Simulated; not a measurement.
# Nudged elastic band run: C2H6FO

The input (input.yaml):

```yaml
crystal:
  periodic: [false, false, false]
  atoms:
    - { symbol: H, position_ang: [-1.204285, -0.246437, -0.365199] }
    - { symbol: C, position_ang: [-1.056481, -0.304604, -1.454457] }
    - { symbol: F, position_ang: [0.265877, -0.06957, -1.747655] }
    - { symbol: O, position_ang: [-0.203641, -0.094309, 1.836722] }
    - { symbol: C, position_ang: [1.043854, 0.262594, 1.456999] }
    - { symbol: H, position_ang: [-1.340798, -1.306742, -1.814604] }
    - { symbol: H, position_ang: [-1.683346, 0.450024, -1.956613] }
    - { symbol: H, position_ang: [1.853785, -0.157143, 2.08803] }
    - { symbol: H, position_ang: [1.233956, 0.094527, 0.377592] }
    - { symbol: H, position_ang: [1.091077, 1.371758, 1.579084] }
magnetization:
  spin_polarized: true
  initial_magnetization: 1
basis:
  gaussian: { orbitals: def2-SVP }
hamiltonian:
  xc: pbe0
neb:
  order_check: false
  images: 7
  f_tol: 0.03
  max_iterations: 60
  final_atoms:
    - { symbol: H, position_ang: [-0.7749897, -0.27766875, 0.57424212] }
    - { symbol: C, position_ang: [-1.01745581, -0.19782063, -1.64113467] }
    - { symbol: F, position_ang: [0.22588152, 0.17139101, -1.90662189] }
    - { symbol: O, position_ang: [-0.34615278, -0.29956547, 1.44032587] }
    - { symbol: C, position_ang: [0.94621666, 0.21040838, 1.2879646] }
    - { symbol: H, position_ang: [-1.23256726, -1.25922378, -1.79799521] }
    - { symbol: H, position_ang: [-1.77151329, 0.5865568, -1.75786374] }
    - { symbol: H, position_ang: [1.43385944, 0.19207496, 2.27460881] }
    - { symbol: H, position_ang: [1.57294047, -0.38508319, 0.59595981] }
    - { symbol: H, position_ang: [0.96377875, 1.25902867, 0.93041328] }
  initial_path:
    images:
      - { positions_ang: [[-1.204285, -0.246437, -0.365199], [-1.056481, -0.304604, -1.454457], [0.265877, -0.06957, -1.747655], [-0.203641, -0.094309, 1.836722], [1.043854, 0.262594, 1.456999], [-1.340798, -1.306742, -1.814604], [-1.683346, 0.450024, -1.956613], [1.853785, -0.157143, 2.08803], [1.233956, 0.094527, 0.377592], [1.091077, 1.371758, 1.579084]] }
      - { positions_ang: [[-1.0769366, -0.24562056, -0.28112617], [-1.04680685, -0.28452153, -1.43687522], [0.22135545, 0.00534392, -1.81216231], [-0.22790208, -0.13465984, 1.67357542], [1.0265781, 0.25236919, 1.41599036], [-1.31000105, -1.29369741, -1.77467721], [-1.72119192, 0.45742722, -1.83984977], [1.70097195, -0.08373894, 2.15476353], [1.35114374, -0.02211059, 0.46320709], [1.08278725, 1.34930653, 1.4370533]] }
      - { positions_ang: [[-0.9495882, -0.24480412, -0.19705334], [-1.0371327, -0.26443906, -1.41929345], [0.1768339, 0.08025785, -1.87666963], [-0.25216316, -0.17501068, 1.51042883], [1.00930221, 0.24214437, 1.37498171], [-1.2792041, -1.28065281, -1.73475043], [-1.75903783, 0.46483045, -1.72308654], [1.54815891, -0.01033488, 2.22149707], [1.46833148, -0.13874819, 0.54882218], [1.0744975, 1.32685506, 1.2950226]] }
      - { positions_ang: [[-0.82223979, -0.24398768, -0.11298051], [-1.02745855, -0.2443566, -1.40171167], [0.13231234, 0.15517177, -1.94117694], [-0.27642425, -0.21536152, 1.34728225], [0.99202631, 0.23191956, 1.33397307], [-1.24840715, -1.26760822, -1.69482364], [-1.79688375, 0.47223367, -1.60632332], [1.39534586, 0.06306919, 2.2882306], [1.58551922, -0.25538578, 0.63443727], [1.06620775, 1.30440359, 1.1529919]] }
      - { positions_ang: [[-0.69489139, -0.24317123, -0.02890768], [-1.0177844, -0.22427413, -1.38412989], [0.08779079, 0.2300857, -2.00568425], [-0.30068533, -0.25571236, 1.18413567], [0.97475042, 0.22169475, 1.29296442], [-1.21761019, -1.25456362, -1.65489685], [-1.83472967, 0.47963689, -1.48956009], [1.24253281, 0.13647325, 2.35496413], [1.70270696, -0.37202337, 0.72005236], [1.057918, 1.28195213, 1.01096119]] }
      - { positions_ang: [[-0.71491597, -0.25179561, 0.12187977], [-1.01770225, -0.21766075, -1.44838109], [0.12231347, 0.21541203, -1.98091866], [-0.31205219, -0.26667563, 1.24818322], [0.96761698, 0.21887315, 1.29171447], [-1.22134946, -1.25572866, -1.69067144], [-1.81892557, 0.50636687, -1.556636], [1.29036447, 0.15037368, 2.3348753], [1.67026534, -0.37528833, 0.68902922], [1.03438319, 1.27622126, 0.99082422]] }
      - { positions_ang: [[-0.73494055, -0.26041999, 0.27266722], [-1.0176201, -0.21104738, -1.51263228], [0.15683616, 0.20073835, -1.95615307], [-0.32341906, -0.27763891, 1.31223077], [0.96048354, 0.21605156, 1.29046451], [-1.22508873, -1.2568937, -1.72644603], [-1.80312148, 0.53309685, -1.62371191], [1.33819613, 0.16427411, 2.31478647], [1.63782372, -0.37855328, 0.65800608], [1.01084837, 1.2704904, 0.97068724]] }
      - { positions_ang: [[-0.75496512, -0.26904437, 0.42345467], [-1.01753796, -0.204434, -1.57688347], [0.19135884, 0.18606468, -1.93138748], [-0.33478592, -0.28860219, 1.37627832], [0.9533501, 0.21322997, 1.28921455], [-1.22882799, -1.25805874, -1.76222062], [-1.78731739, 0.55982682, -1.69078783], [1.38602779, 0.17817453, 2.29469764], [1.60538209, -0.38181823, 0.62698295], [0.98731356, 1.26475953, 0.95055026]] }
      - { positions_ang: [[-0.7749897, -0.27766875, 0.57424212], [-1.01745581, -0.19782063, -1.64113467], [0.22588152, 0.17139101, -1.90662189], [-0.34615278, -0.29956547, 1.44032587], [0.94621666, 0.21040838, 1.2879646], [-1.23256726, -1.25922378, -1.79799521], [-1.77151329, 0.5865568, -1.75786374], [1.43385944, 0.19207496, 2.27460881], [1.57294047, -0.38508319, 0.59595981], [0.96377875, 1.25902867, 0.93041328]] }
```

Run as:

```bash
$ dft run input.yaml --threads 2 --pin off --max-ram 3072MiB --backend cpu --events-out ev --progress --plain --runs-dir out
```

Output, in part (warnings, iteration lines, the closing report on the highest movable image, with atoms numbered from 0):

```
NEB end point (image 0): max|allowed force component| = 1.787e-2 eV/Å (the criterion of neb.relax_end_points is 1.000e-2)
NEB end point (image 8): max|allowed force component| = 2.680e-2 eV/Å (the criterion of neb.relax_end_points is 1.000e-2)
NEB iter   1: max|band force component| = 3.662e0 eV/Å  barrier→ = 0.7709 eV  barrier← = 0.7548 eV  Δτ_max = 0.1972 Å  (555 SCF iters)
NEB iter   2: max|band force component| = 1.748e0 eV/Å  barrier→ = 0.5082 eV  barrier← = 0.4921 eV  Δτ_max = 0.1989 Å  (325 SCF iters)
NEB iter   3: max|band force component| = 2.530e0 eV/Å  barrier→ = 0.4506 eV  barrier← = 0.4344 eV  Δτ_max = 0.0999 Å  (364 SCF iters)
NEB iter   4: max|band force component| = 5.314e-1 eV/Å  barrier→ = 0.3735 eV  barrier← = 0.3574 eV  Δτ_max = 0.0991 Å  (302 SCF iters)
NEB iter   5: max|band force component| = 4.697e-1 eV/Å  barrier→ = 0.4130 eV  barrier← = 0.3968 eV  CI = image 4  Δτ_max = 0.1008 Å  (336 SCF iters)
NEB iter   6: max|band force component| = 4.035e-1 eV/Å  barrier→ = 0.4365 eV  barrier← = 0.4203 eV  CI = image 4  Δτ_max = 0.0497 Å  (287 SCF iters)
NEB iter   7: max|band force component| = 8.936e-2 eV/Å  barrier→ = 0.4334 eV  barrier← = 0.4173 eV  CI = image 4  Δτ_max = 0.0625 Å  (322 SCF iters)
NEB iter   8: max|band force component| = 1.066e-1 eV/Å  barrier→ = 0.4311 eV  barrier← = 0.4149 eV  CI = image 4  Δτ_max = 0.0313 Å  (319 SCF iters)
NEB iter   9: max|band force component| = 1.852e-1 eV/Å  barrier→ = 0.4299 eV  barrier← = 0.4137 eV  CI = image 4  Δτ_max = 0.0157 Å  (292 SCF iters)
NEB iter  10: max|band force component| = 2.145e-1 eV/Å  barrier→ = 0.4294 eV  barrier← = 0.4132 eV  CI = image 4  Δτ_max = 0.0157 Å  (346 SCF iters)
NEB iter  11: max|band force component| = 1.131e-1 eV/Å  barrier→ = 0.4290 eV  barrier← = 0.4128 eV  CI = image 4  Δτ_max = 0.0313 Å  (273 SCF iters)
NEB iter  12: max|band force component| = 2.727e-1 eV/Å  barrier→ = 0.4285 eV  barrier← = 0.4123 eV  CI = image 4  Δτ_max = 0.0156 Å  (303 SCF iters)
NEB iter  13: max|band force component| = 7.147e-2 eV/Å  barrier→ = 0.4283 eV  barrier← = 0.4121 eV  CI = image 4  Δτ_max = 0.0313 Å  (270 SCF iters)
NEB iter  14: max|band force component| = 9.492e-2 eV/Å  barrier→ = 0.4280 eV  barrier← = 0.4118 eV  CI = image 4  Δτ_max = 0.0156 Å  (285 SCF iters)
NEB iter  15: max|band force component| = 6.609e-2 eV/Å  barrier→ = 0.4279 eV  barrier← = 0.4117 eV  CI = image 4  Δτ_max = 0.0313 Å  (273 SCF iters)
NEB iter  16: max|band force component| = 5.120e-2 eV/Å  barrier→ = 0.4277 eV  barrier← = 0.4115 eV  CI = image 4  Δτ_max = 0.0313 Å  (286 SCF iters)
NEB iter  17: max|band force component| = 3.187e-2 eV/Å  barrier→ = 0.4276 eV  barrier← = 0.4114 eV  CI = image 4  Δτ_max = 0.0628 Å  (330 SCF iters)
NEB iter  18: max|band force component| = 2.985e-2 eV/Å  barrier→ = 0.4275 eV  barrier← = 0.4113 eV  CI = image 4  Δτ_max = 0.0625 Å  (604 SCF iters)
NEB iter  19: max|band force component| = 5.995e-2 eV/Å  barrier→ = 0.4274 eV  barrier← = 0.4113 eV  CI = image 4  Δτ_max = 0.0625 Å  (35 SCF iters)
NEB iter  20: max|band force component| = 3.446e-2 eV/Å  barrier→ = 0.4274 eV  barrier← = 0.4112 eV  CI = image 4  Δτ_max = 0.0319 Å  (341 SCF iters)
NEB iter  21: max|band force component| = 2.909e-2 eV/Å  barrier→ = 0.4274 eV  barrier← = 0.4112 eV  CI = image 4  Δτ_max = 0.0000 Å  (625 SCF iters)
Total energy: -6920.02501247 eV, -254.3062286470 hartree
Atom 0 at    -0.760480    -0.282689     0.001376 Å, force     0.002547     0.000103     0.002860 eV/Å
Atom 1 at    -0.932066    -0.193921    -1.263801 Å, force     0.000232     0.001264    -0.000223 eV/Å
Atom 2 at     0.210325     0.269075    -1.802506 Å, force    -0.001175    -0.000491     0.000314 eV/Å
Atom 3 at    -0.380604    -0.291001     1.165333 Å, force    -0.002115    -0.000196    -0.003802 eV/Å
Atom 4 at     0.910965     0.197816     1.186648 Å, force    -0.001930    -0.000984     0.001101 eV/Å
Atom 5 at    -1.154071    -1.219287    -1.597203 Å, force     0.000203    -0.000383    -0.000095 eV/Å
Atom 6 at    -1.762172     0.517206    -1.394740 Å, force     0.000274    -0.000146     0.000258 eV/Å
Atom 7 at     1.239838     0.166065     2.243214 Å, force     0.001309     0.000883    -0.000548 eV/Å
Atom 8 at     1.630616    -0.414164     0.607965 Å, force     0.000347    -0.000109     0.000178 eV/Å
Atom 9 at     0.997648     1.250997     0.853613 Å, force     0.000307     0.000059    -0.000043 eV/Å
Dipole moment:    -0.045409     0.009258    -0.152847 e Å
```

The forces met the threshold. The band force fell under the threshold earlier too, but the program's further tests of the path sent the band on. A vibrational analysis at the climbing image gives one clearly imaginary mode, 1533i cm⁻¹: a first-order saddle point.

Final band (atoms are numbered from 1 in the order of the input):

```
image  path coordinate (Å)  energy (eV)  H1–C2 (Å)  H1–O4 (Å)
    0                 0.00         0.00       1.10       2.42
    1                 0.62         0.00       1.10       2.39
    2                 1.25         0.01       1.10       2.30
    3                 1.87         0.11       1.11       1.86
    4                 2.49         0.43       1.28       1.22
    5                 2.94         0.06       1.85       0.98
    6                 3.39         0.02       2.18       0.97
    7                 3.84         0.02       2.33       0.97
    8                 4.30         0.02       2.23       0.97
```

The run took 3.7 min on 2 threads of Intel(R) Xeon(R) 6975P-C (Granite Rapids), on a shared host, peak memory 0.25 GiB.
